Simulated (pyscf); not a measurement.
H₃C–Sn(OH)(OH)–OH + water (H₂O) → methane (CH₄) + HO–Sn(OH)(OH)–OH, a four-centre exchange (singlet surface; C–Sn, H–O broken, C–H, O–Sn formed). Single points on ωB97X-D3(BJ)/def2-SVP structures (PySCF, gas phase). Energies in kcal/mol from the separated reactants.

Small-basis levels: PySCF, no dispersion term, spherical d functions. AM1 to PM7: differences of heats of formation from MOPAC. GFN2-xTB: tblite. Cost: rough CPU time at the saddle relative to B3LYP/6-31G*+LANL2DZ, from one job on a shared machine.

```
level                    barrier  reaction energy        cost
-----------------------  -------  ---------------  ----------
HF/6-31G*+LANL2DZ           47.8            -16.9         0.1
MP2/6-31G*+LANL2DZ          29.4            -20.5         0.2
SVWN5/6-31G*+LANL2DZ         6.7            -15.6           1
PBE/6-31G*+LANL2DZ          18.9            -17.0           2
B3LYP/6-31G*+LANL2DZ        26.6            -19.0           1
M06-2X/6-31G*+LANL2DZ       24.3            -16.9           3
B3LYP/6-311+G**+LANL2DZ     34.2            -10.0           2
PBE/def2-SVP                21.7             -9.2           3
B3LYP/def2-SVP              29.9             -9.8           2
GFN2-xTB                    46.7            -13.5           –
AM1                          ___            +10.6           –
PM6                          ___             +3.7           –
ωB97M-D3(BJ)/def2-TZVP       ___             -7.9           –
```

Task: What belongs in the gaps?

Result: 
- AM1, barrier: 41.1
- PM6, barrier: 42.5
- ωB97M-D3(BJ)/def2-TZVP, barrier: 33.0

Against the last row the barrier runs from -26.3 (SVWN5/6-31G*+LANL2DZ) to +14.8 kcal/mol (HF/6-31G*+LANL2DZ). ωB97M-D3(BJ)/def2-TZVP has limits of its own. On the reactant side the descent ends in an adduct with a O–Sn contact (not fully relaxed), 13.5 kcal/mol under the separated species and 46.2 kcal/mol under the saddle at ωB97X-D3(BJ)/def2-TZVP. What is counted as formed (O–Sn) is already present as a longer contact in the reactant adduct; forming that adduct is a step of its own. This is the saddle that the search found; another between the same sides may lie lower. Sn carries the def2 core potential in the def2 rows and that of LANL2DZ in the LANL2DZ rows, without spin-orbit coupling.
